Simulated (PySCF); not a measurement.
acetone (C₃H₆O), SMILES CC(C)=O. Heavy atoms are numbered as in [CH3:1][C:2]([CH3:3])=[O:4]. Hydrogens are named by the atom that carries them.

The structure is a stationary point at B3LYP-D3(BJ)/def2-SVP.

Method: r2SCAN/def2-TZVP (PySCF).

Atomic charges (e), one atom of each kind:

```csv
atom,Löwdin,IAO,meta-Löwdin
C1 (CH3),-0.27,(withheld),-0.40
C2,-0.39,(withheld),0.40
O4,0.13,(withheld),-0.41
H on C1,0.13,(withheld),0.13
```

**Question.** What belongs in the gaps? (The exact figures need the calculation; the answer reports its results.)

**Answer.** 
- C1 (CH3), IAO: -0.49
- C2, IAO: 0.41
- O4, IAO: -0.42
- H on C1, IAO: 0.16

Computed Mayer and Wiberg (Löwdin basis) orders of the bonds:
```csv
bond,Mayer,Wiberg
C1–C2,0.96,1.26
C2–C3,0.96,1.26
C2–O4,2.10,2.67
```
